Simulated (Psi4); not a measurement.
# MP2/6-311+G(d,p) (density fitting for correlation, ints tolerance 1e-06, sweep point 3) run of BH3F− (SMILES [BH3-]F)

What is the vertical ionisation energy of BH3F− at MP2/6-311+G** (density fitting for correlation, ints tolerance 1e-06, sweep point 3)? 

The calculation is run with Psi4 1.11.

4 further runs of the same task are left out: 4 set aside as unsound or not needed.

### Step 1. The system as given

BH3F− has 5 atoms, charge -1, and is taken as a singlet. SMILES: `[BH3-]F`. The coordinates come from a GFN2-xTB relaxation.

Bond lengths: B1–F2 1.447 Å, B1–H3 1.227 Å, B1–H4 1.228 Å, B1–H5 1.228 Å. Angles: F2–B1–H3 108.4°, F2–B1–H4 108.4°, F2–B1–H5 108.4°, H3–B1–H4 110.7°, H3–B1–H5 110.5°, H4–B1–H5 110.5°.

### Step 2. A single-point energy at MP2/6-311+G(d,p) (density fitting for correlation, ints tolerance 1e-06, sweep point 3)

The input, job.in:

```
memory 1600 mb

molecule molecule1 {
  -1 1
  B     -0.035750     0.029280    -0.033890
  F      0.855550    -0.717910     0.826970
  H     -1.067340     0.264210     0.588100
  H     -0.274560    -0.651290    -1.027540
  H      0.522090     1.075700    -0.353640
  symmetry c1
}

set {
  puream true
  scf_type direct
  num_frozen_docc 2
  ints_tolerance 1e-06
  maxiter 60
}

energy("mp2/6-311+G**")
```

On the command line:

```
$ psi4 -i job.in -o job.out -n 1
```

job.out:

```text
[...]
  Running in c1 symmetry.
[...]
  Nuclear repulsion =   30.284623548232830
[...]
  Multiplicity = 1
[...]
  Nalpha       = 9
  Nbeta        = 9
[...]
    Number of basis functions: 62
[...]
   @DF-RHF iter   1:  -125.86458839800582   -8.53910e-01   6.14410e-03 DIIS/ADIIS
[...]
   @RHF iter  14:  -125.93609053180151   -3.75167e-12   8.88953e-09 DIIS
[...]
    Orbital Energies [Eh]
    ---------------------
    Doubly Occupied:
       1A    -25.996616     2A     -7.344853     3A     -1.290887
       4A     -0.498038     5A     -0.387226     6A     -0.387168
       7A     -0.345732     8A     -0.188534     9A     -0.188135
[...]
  @RHF Final Energy:  -125.93609053180151
   => Energetics <=
    Nuclear Repulsion Energy =             30.2846235482328296
    One-Electron Energy =                -239.1870520199207135
    Two-Electron Energy =                  82.9663379398863583
    Total Energy =                       -125.9360905318015114
[...]
 Multipole Moments:
 ------------------------------------------------------------------------------------
     Multipole            Electronic (a.u.)      Nuclear  (a.u.)        Total (a.u.)
 ------------------------------------------------------------------------------------
 L = 1.  Multiply by 2.5417464519 to convert [e a0] to [Debye]
 Dipole X            :          2.4954793           -1.9581879            0.5372914
 Dipole Y            :         -2.0971417            1.6446980           -0.4524437
 Dipole Z            :          2.4153393           -1.8942086            0.5211307
 Magnitude           :                                                    0.8746225
[...]
```

It took 2.8 s on 1 thread of Intel Xeon 6975P-C (Granite Rapids), shared host; peak memory 0.2 GiB.

### Step 3. Doublet neutral BH3F at the same level

The input, job.in:

```
memory 1600 MB

molecule mol {
  0 2
  B     -0.035750     0.029280    -0.033890
  F      0.855550    -0.717910     0.826970
  H     -1.067340     0.264210     0.588100
  H     -0.274560    -0.651290    -1.027540
  H      0.522090     1.075700    -0.353640
  symmetry c1
}

set globals {
  basis 6-311+G**
  reference uhf
  puream true
  scf_type direct
  num_frozen_docc 2
  ints_tolerance 1e-06
  maxiter 150
}

energy("mp2")
```

On the command line:

```
$ psi4 job.in job.out -n 1
```

job.out:

```text
[...]
  Running in c1 symmetry.
[...]
  Nuclear repulsion =   30.284623548232830
[...]
  Multiplicity = 2
[...]
  Nalpha       = 9
  Nbeta        = 8
[...]
    Number of basis functions: 62
[...]
   @DF-UHF iter   1:  -125.74695475323524   -7.36276e-01   4.66882e-03 ADIIS/DIIS
[...]
   @UHF iter  29:  -125.79293904305182   -1.17950e-12   6.51068e-09 DIIS
[...]
   @S^2 Observed:                7.677530417E-01
[...]
    Orbital Energies [Eh]
    ---------------------
    Alpha Occupied:
       1A    -26.279673     2A     -7.663127     3A     -1.568322
       4A     -0.832039     5A     -0.694496     6A     -0.659757
       7A     -0.653339     8A     -0.556284     9A     -0.484115
    Alpha Virtual:
      10A      0.054877    11A      0.074082    12A      0.079660
      13A      0.081035    14A      0.211946    15A      0.228128
      16A      0.233482    17A      0.277329    18A      0.355907
      19A      0.360885    20A      0.367318    21A      0.405373
      22A      0.427870    23A      0.481260    24A      0.596891
      25A      0.626418    26A      0.646284    27A      0.675114
[...]
  @UHF Final Energy:  -125.79293904305182
   => Energetics <=
    Nuclear Repulsion Energy =             30.2846235482328296
    One-Electron Energy =                -234.2393623289677862
    Two-Electron Energy =                  78.1617997376831255
    Total Energy =                       -125.7929390430518168
  UHF NO Occupations:
  HONO-2 :    7  A 1.9983503
  HONO-1 :    8  A 1.9938154
[...]
 Multipole Moments:
 ------------------------------------------------------------------------------------
     Multipole            Electronic (a.u.)      Nuclear  (a.u.)        Total (a.u.)
 ------------------------------------------------------------------------------------
 L = 1.  Multiply by 2.5417464519 to convert [e a0] to [Debye]
 Dipole X            :          1.7757302           -1.9581879           -0.1824576
 Dipole Y            :         -0.7886716            1.6446980            0.8560264
 Dipole Z            :          1.3118347           -1.8942086           -0.5823739
 Magnitude           :                                                    1.0512998
[...]
```

Run time: 2.8 s. Hardware: 1 thread of Intel Xeon 6975P-C (Granite Rapids), shared host; peak memory 0.2 GiB.

### Step 4. Results

At MP2/6-311+G** (density fitting for correlation, ints tolerance 1e-06, sweep point 3), 2 core orbitals frozen:

| quantity | value |
| --- | --- |
| singlet BH3F−: total energy | -126.27594 Eh |
| singlet BH3F−: HOMO energy (Hartree–Fock orbitals) | -5.12 eV |
| singlet BH3F−: LUMO energy (Hartree–Fock orbitals) | 5.88 eV |
| singlet BH3F−: HOMO–LUMO gap (to an unbound level, set by the basis) | 11.00 eV |
| singlet BH3F−: correlation energy (2 core orbitals frozen) | -339.8 mEh |
| doublet neutral BH3F: total energy | -126.11541 Eh |
| doublet neutral BH3F: HOMO energy (Hartree–Fock orbitals) (highest over α and β) | -12.28 eV |
| doublet neutral BH3F: LUMO energy (Hartree–Fock orbitals) (lowest over α and β) | -2.80 eV |
| doublet neutral BH3F: correlation energy (2 core orbitals frozen) | -322.5 mEh |
| doublet neutral BH3F: ⟨S²⟩ of the reference determinant | 0.768 |
| vertical detachment energy (to the doublet neutral) | 4.368 eV |

**Reading.** The vertical ionisation energy comes to 4.37 eV (421 kJ/mol).
